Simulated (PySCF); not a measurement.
Partial charges of acetyl cyanide

Species: acetyl cyanide, C3H3NO.
Geometry (PBE0-D3(BJ)/def2-SVP, Å), atoms numbered from 1 in this order:
```xyz
8
C3H3NO angstrom
C     -0.9464    0.0713    0.1410
C      0.4789    0.4864   -0.0470
O      0.8834    1.6172   -0.0293
C      1.4320   -0.6283   -0.2697
N      2.1801   -1.4945   -0.4444
H     -1.0304   -0.5825    1.0240
H     -1.2857   -0.5176   -0.7259
H     -1.5735    0.9623    0.2677
```

Density: PBE0/pcSseg-1 (PySCF); schemes: Mulliken, IAO, Hirshfeld and ESP-fitted. Isolated species at its PBE0-D3(BJ)/def2-SVP geometry, gas phase.

Question: Which atoms carry the highest charge in the Mulliken, IAO, Hirshfeld and ESP-fitted schemes?

Answer: All schemes agree: Mulliken C2 (+0.235); IAO C2 (+0.374); Hirshfeld C2 (+0.195); ESP-fitted C2 (+0.639).

Question: Which atoms carry the lowest charge in the Mulliken, IAO, Hirshfeld and ESP-fitted schemes?

Answer: The schemes don't all agree: Mulliken O3 (-0.297); IAO C1 (-0.464); Hirshfeld O3 (-0.190); ESP-fitted C1 (-0.572).

Question: What partial charge does each atom carry?

Answer: In e:

```tsv
atom	environment	Mulliken	IAO	Hirshfeld	ESP-fitted
C1	methyl carbon next to a carbonyl	-0.274	-0.464	-0.107	-0.572
C2	acyl cyanide carbonyl carbon	+0.235	+0.374	+0.195	+0.639
O3	ketone oxygen	-0.297	-0.343	-0.190	-0.432
C4	nitrile carbon	+0.060	+0.081	+0.076	+0.186
N5	nitrile nitrogen	-0.211	-0.179	-0.174	-0.352
H6	methyl hydrogen	+0.164	+0.178	+0.068	+0.176
H7	methyl hydrogen	+0.163	+0.177	+0.068	+0.175
H8	methyl hydrogen	+0.160	+0.177	+0.065	+0.181
```

Mean size of the charges over all atoms: ESP-fitted 0.339 e, IAO 0.247 e, Mulliken 0.196 e, Hirshfeld 0.118 e. Each set sums to the total charge, 0, to within 0.001 e. The ESP scheme is a least-squares fit of atom-centred charges to the potential on four shells outside the van der Waals surface, with the total charge fixed.

Question: Sum the charges by element, for elements with more than one atom.

Answer: 
| element | atoms | Mulliken | IAO | Hirshfeld | ESP-fitted |
| --- | --- | --- | --- | --- | --- |
| C | 3 | +0.022 | -0.009 | +0.164 | +0.253 |
| H | 3 | +0.487 | +0.532 | +0.201 | +0.531 |

Question: How many electrons does the IAO scheme count on N5?

Answer: Z − q = 7 − (-0.179) = 7.179.

The PBE0/pcSseg-1 NMR shielding run behind this (8 atoms in its input) took 8.9 s on one thread of Arm Neoverse N1, with a peak memory of 0.45 GiB. The host was shared, so the time is rough.
